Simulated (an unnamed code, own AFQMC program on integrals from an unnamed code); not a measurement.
# SO+ (doublet): quantum Monte Carlo beside coupled cluster, 6-31G, part 3 of 3

unnamed code, Gaussian basis, and an in-house AFQMC program on its integrals; all values are calculated; 6-31G, frozen cores. Earlier steps stand in the parts before.

## 20. Phaseless AFQMC, CISD trial on ROHF

It reads the integrals that the CCSD(T) run on this determinant wrote.

Command:

```console
$ afqmc ham --method phaseless --trial cisd --walkers 180 --populations 1 --least-time 40 --time-step 0.005 --steps-per-block 50 --equilibration-blocks 28 --max-blocks 300 --target-error 0.0004 --factor-cut 1e-05 --start spin_pure --seed 8515 --release-times 0.24,0.51,0.99,1.62,2.4 --release-step 0.03 --release-every 4 --taylor-order 6
```

Log:

```text
orbitals 16  electrons 6 5  factors 88 of 220
reference energy -471.79828322 Eh
CCSD correlation -0.24871378 Eh in 18 cycles, weight of the determinant in the CISD state 0.8479
energy of the start -472.046997 Eh
 block  time / (1/Eh)  mean weight  energy / Eh
     1     0.250  1.0001  -472.043574
     2     0.500  0.9990  -472.047497
     3     0.750  0.9995  -472.048876
     4     1.000  0.9998  -472.048477
     5     1.250  1.0004  -472.053186
     6     1.500  1.0005  -472.050383
     7     1.750  1.0005  -472.053716
     8     2.000  1.0005  -472.048175
     9     2.250  0.9996  -472.047834
    10     2.500  0.9999  -472.055413
    17     4.250  0.9994  -472.059369
    25     6.250  0.9985  -472.051127
    33     8.250  0.9996  -472.054841
    41    10.250  0.9991  -472.056932
    49    12.250  0.9995  -472.055924
    57    14.250  0.9993  -472.072124
    65    16.250  1.0000  -472.058818
    73    18.250  0.9990  -472.056629
    81    20.250  1.0003  -472.045256
    89    22.250  1.0009  -472.067694
    97    24.250  0.9993  -472.056828
   105    26.250  1.0004  -472.074898
   113    28.250  0.9988  -472.059096
   121    30.250  1.0007  -472.051949
   129    32.250  1.0010  -472.047868
   137    34.250  1.0012  -472.062195
   145    36.250  1.0002  -472.067262
   153    38.250  1.0002  -472.083785
   161    40.250  1.0004  -472.048606
   169    42.250  0.9988  -472.051324
   177    44.250  0.9990  -472.065510
   185    46.250  1.0002  -472.062623
   193    48.250  0.9994  -472.046355
   201    50.250  1.0003  -472.042263
   209    52.250  1.0000  -472.060218
   217    54.250  1.0000  -472.059303
   225    56.250  0.9996  -472.066733
   233    58.250  1.0013  -472.057599
   241    60.250  1.0005  -472.054483
   249    62.250  0.9994  -472.053762
   257    64.250  0.9997  -472.060310
   265    66.250  1.0000  -472.058085
   273    68.250  1.0012  -472.057241
   281    70.250  0.9996  -472.060089
   289    72.250  1.0003  -472.057524
   297    74.250  1.0002  -472.056193
   305    76.250  0.9999  -472.061549
   313    78.250  1.0014  -472.075631
   321    80.250  0.9986  -472.052923
blocks merged  error / Eh  count
     1  0.000519  300
     2  0.000598  150
     4  0.000689  75
     8  0.000817  37
    16  0.000653  18
    32  0.000670  9
released: time / (1/Eh)  energy / Eh  error  mean overlap
  0.24  -472.061147  0.000844  1.0028
  0.51  -472.062014  0.000789  1.0058
  0.99  -472.063265  0.000981  1.0094
  1.62  -472.062483  0.000684  1.0121
  2.40  -472.064648  0.001078  1.0321
energy -472.058873 +/- 0.000817 Eh
```

Energy -12845.3763 ± 0.0222 eV. Caveats: constraint bias not in the error; error above the target; large difference.

## 21. Phaseless AFQMC, single-determinant trial on ROHF

It reads the integrals that the CCSD(T) run on this determinant wrote.

Command:

```console
$ afqmc ham --method phaseless --trial hf --walkers 360 --populations 1 --least-time 40 --time-step 0.005 --steps-per-block 20 --equilibration-blocks 112 --max-blocks 600 --target-error 0.0012000000000000001 --factor-cut 1e-05 --start spin_pure --seed 622 --taylor-order 6
```

Log:

```text
orbitals 16  electrons 6 5  factors 88 of 220
reference energy -471.79828322 Eh
CCSD correlation -0.24871378 Eh in 18 cycles, weight of the determinant in the CISD state 0.8479
energy of the start -471.798284 Eh
 block  time / (1/Eh)  mean weight  energy / Eh
     1     0.100  1.0014  -471.849916
     2     0.200  1.0008  -471.883996
     3     0.300  1.0017  -471.907391
     4     0.400  1.0020  -471.933019
     5     0.500  1.0008  -471.953198
     6     0.600  1.0006  -471.957313
     7     0.700  1.0002  -471.984041
     8     0.800  1.0011  -472.004070
     9     0.900  1.0019  -471.995640
    10     1.000  1.0009  -472.002797
    18     1.800  0.9988  -472.042644
    35     3.500  1.0000  -472.087053
    52     5.200  0.9980  -472.021598
    69     6.900  1.0006  -472.075181
    86     8.600  0.9997  -472.027293
   103    10.300  0.9999  -472.037266
   120    12.000  0.9991  -472.071607
   137    13.700  0.9999  -472.050367
   154    15.400  1.0005  -472.052622
   171    17.100  0.9995  -471.998540
   188    18.800  0.9993  -472.030270
   205    20.500  0.9993  -471.998937
   222    22.200  1.0003  -471.983821
   239    23.900  1.0003  -472.025847
   256    25.600  1.0005  -472.012249
   273    27.300  1.0005  -472.040340
   290    29.000  1.0001  -472.125867
   307    30.700  0.9991  -472.050922
   324    32.400  0.9994  -472.033532
   341    34.100  0.9995  -471.999605
   358    35.800  1.0002  -472.047440
   375    37.500  0.9969  -472.026242
   392    39.200  1.0009  -472.030385
   409    40.900  0.9997  -472.050556
   426    42.600  0.9986  -472.029980
   443    44.300  1.0001  -472.003086
   460    46.000  1.0009  -472.093954
   477    47.700  0.9984  -472.005758
   494    49.400  1.0009  -472.026604
   511    51.100  0.9993  -472.055005
   528    52.800  1.0006  -472.006563
   545    54.500  0.9997  -472.055847
   562    56.200  0.9995  -472.044912
   579    57.900  0.9992  -472.068026
   596    59.600  1.0005  -472.055127
   613    61.300  1.0004  -472.072617
   630    63.000  1.0004  -472.012988
   647    64.700  1.0000  -472.070432
   664    66.400  1.0000  -471.994219
   681    68.100  1.0003  -472.063201
   698    69.800  0.9990  -472.071908
blocks merged  error / Eh  count
     1  0.001233  600
     2  0.001628  300
     4  0.002097  150
     8  0.002626  75
    16  0.002818  37
    32  0.003488  18
    64  0.004748  9
energy -472.042240 +/- 0.003488 Eh
```

Energy -12844.9237 ± 0.0949 eV. Caveats: constraint bias not in the error; error above the target; large difference. The error still grows with block length (0.0767 to 0.1292 eV), so the bar may be too small.

## 22. Free-projection AFQMC, CISD trial on ROHF

It reads the integrals that the CCSD(T) run on this determinant wrote.

Command:

```console
$ afqmc ham --method free --trial cisd --walkers 180 --time-step 0.03 --max-blocks 80 --target-error 0.0004 --factor-cut 1e-05 --seed 2708 --times 0,0.21,0.42,0.81,1.2,1.8,2.4,3 --taylor-order 8
```

Log:

```text
orbitals 16  electrons 6 5  factors 88 of 220
reference energy -471.79828322 Eh
CCSD correlation -0.24871378 Eh in 18 cycles, weight of the determinant in the CISD state 0.8479
repeat  energy at the last time / Eh  error
    10  -472.063314  0.001997
    20  -472.065747  0.001375
    30  -472.064931  0.001274
    40  -472.064700  0.001073
    50  -472.064514  0.000885
    60  -472.065037  0.000826
    70  -472.064845  0.000756
    80  -472.065109  0.000701
time / (1/Eh)  energy / Eh  error  mean overlap
  0.00  -472.047394  0.000324  1.1812
  0.21  -472.054168  0.000303  1.1846
  0.42  -472.057915  0.000363  1.1882
  0.81  -472.061002  0.000400  1.1954
  1.20  -472.062114  0.000445  1.2122
  1.80  -472.063127  0.000472  1.2218
  2.40  -472.064119  0.000500  1.2344
  3.00  -472.065109  0.000701  1.2417
energy -472.065109 +/- 0.000701 Eh
```

Hardware: 1 thread of Arm Neoverse V1, shared host.

Energy -12845.5460 ± 0.0191 eV. The run doesn't count as converged. Caveats: remainder of the start not in the error; start not forgotten; error above the target; large difference.

## 23. Phaseless AFQMC, CISD trial on ROHF (settings varied)

It reads the integrals that the CCSD(T) run on this determinant wrote.

Command:

```console
$ afqmc ham --method phaseless --trial cisd --walkers 20 --populations 1 --least-time 40 --time-step 0.04 --steps-per-block 5 --equilibration-blocks 15 --max-blocks 300 --target-error 0.0008 --factor-cut 1e-05 --start spin_pure --seed 4998 --taylor-order 6
```

Log:

```text
orbitals 16  electrons 6 5  factors 88 of 220
reference energy -471.79828322 Eh
CCSD correlation -0.24871378 Eh in 18 cycles, weight of the determinant in the CISD state 0.8479
energy of the start -472.046997 Eh
 block  time / (1/Eh)  mean weight  energy / Eh
     1     0.200  0.9842  -472.051290
     2     0.400  1.0132  -472.054752
     3     0.600  0.9781  -472.049949
     4     0.800  0.9751  -472.042024
     5     1.000  1.0285  -472.041824
     6     1.200  0.9826  -472.044106
     7     1.400  1.0110  -472.057362
     8     1.600  0.9946  -472.054912
     9     1.800  1.0072  -472.094864
    10     2.000  1.0238  -472.054459
    15     3.000  1.0257  -472.072662
    22     4.400  1.0284  -472.045640
    29     5.800  0.9973  -472.091399
    36     7.200  1.0072  -472.046507
    43     8.600  0.9982  -472.059436
    50    10.000  0.9994  -472.038725
    57    11.400  0.9896  -472.048772
    64    12.800  0.9889  -472.056941
    71    14.200  1.0197  -472.045607
    78    15.600  0.9808  -472.059112
    85    17.000  0.9995  -472.055590
    92    18.400  0.9933  -472.085866
    99    19.800  0.9935  -472.047343
   106    21.200  0.9827  -472.042561
   113    22.600  0.9762  -472.063140
   120    24.000  1.0212  -472.045487
   127    25.400  1.0162  -472.190858
   134    26.800  1.0078  -472.062027
   141    28.200  0.9906  -472.079134
   148    29.600  0.9708  -472.132855
   155    31.000  0.9893  -472.061178
   162    32.400  1.0070  -472.186498
   169    33.800  0.9683  -472.109875
   176    35.200  1.0289  -472.046382
   183    36.600  0.9761  -472.042911
   190    38.000  0.9767  -472.073455
   197    39.400  0.9953  -472.048521
   204    40.800  1.0094  -472.064989
   211    42.200  1.0152  -472.057537
   218    43.600  1.0116  -472.038510
   225    45.000  1.0010  -472.046675
   232    46.400  0.9949  -472.040798
   239    47.800  0.9954  -472.067792
   246    49.200  0.9939  -472.055596
   253    50.600  1.0242  -472.049718
   260    52.000  0.9975  -472.053049
   267    53.400  1.0224  -472.065015
   274    54.800  1.0242  -472.046366
   281    56.200  1.0543  -472.065591
   288    57.600  0.9962  -472.072099
   295    59.000  0.9924  -472.046561
   302    60.400  0.9880  -472.047821
   309    61.800  0.9710  -472.091370
blocks merged  error / Eh  count
     1  0.001726  300
     2  0.002092  150
     4  0.002589  75
     8  0.003007  37
    16  0.003651  18
    32  0.003466  9
energy -472.059713 +/- 0.003651 Eh
```

Energy -12845.3992 ± 0.0993 eV. The run doesn't count as converged. Caveats: constraint bias not in the error; error above the target; large difference.

## 24. AFQMC on the ladder

On the UHF determinant, counted from CCSDTQ (a yardstick, not exact):

| level | energy (eV) | from CCSDTQ (kJ/mol) | statistical error (kJ/mol) |
| --- | --- | --- | --- |
| HF | -12840.4506 | +491.7 |  |
| MP2 | -12843.8691 | +161.9 |  |
| CCSD | -12845.2450 | +29.1 |  |
| CCSD(T) | -12845.4360 | +10.7 |  |
| CCSDT(Q) | -12845.5616 | -1.4 |  |
| CCSDTQ | -12845.5466 | 0.0 |  |
| Free-projection AFQMC, CISD trial, step 0.03, 180 walkers | -12845.5461 | 0.0 | 2.8 |
| Phaseless AFQMC, CISD trial, step 0.04, 20 walkers | -12845.4427 | +10.0 | 6.0 |

On the ROHF determinant, counted from CCSDTQ (a yardstick, not exact):

| level | energy (eV) | from CCSDTQ (kJ/mol) | statistical error (kJ/mol) |
| --- | --- | --- | --- |
| HF | -12838.2853 | +699.2 |  |
| MP2 | -12846.2955 | -73.7 |  |
| CCSD | -12845.0532 | +46.2 |  |
| CCSD(T) | -12845.4294 | +9.9 |  |
| CCSDT(Q) | -12845.5698 | -3.6 |  |
| CCSDTQ | -12845.5320 | 0.0 |  |
| Phaseless AFQMC, CISD trial, step 0.005, 180 walkers | -12845.3763 | +15.0 | 2.1 |
| Phaseless AFQMC, single-determinant trial, step 0.005, 360 walkers | -12844.9237 | +58.7 | 9.2 |

The functionals' totals stand on their own zeros and serve differences with other points: PBE -12861.144 eV; r2SCAN -12865.597 eV; PBE0 -12861.066 eV; B3LYP -12867.638 eV; wB97M-V -12865.976 eV; B2PLYP -12860.710 eV.

## 25. Results

The summary covers parts 1 to 3.

| quantity | value |
| --- | --- |
| CCSD(T) on UHF from CCSDTQ | +10.7 kJ/mol |
| Free-projection AFQMC, CISD trial on UHF from CCSDTQ | 0.0 ± 2.8 kJ/mol |
| CCSD(T) on ROHF from CCSDTQ | +9.9 kJ/mol |
| Phaseless AFQMC, CISD trial on ROHF from CCSDTQ | +15.0 ± 2.1 kJ/mol |
| Phaseless AFQMC, single-determinant trial on ROHF from CCSDTQ | +58.7 ± 9.2 kJ/mol |

What this shows: Free projection has no constraint; at the last time it gives 0.0 ± 2.8 kJ/mol, and from a start that isn't spin pure other spins can mix in. On ROHF the phaseless walk with the CISD trial lies +15.0 kJ/mol from CCSDTQ, 7 times its error bar. A single-determinant trial moves the result by +43.7 kJ/mol. Error bars are statistical and leave out the constraint, the time step and what remains of the start.
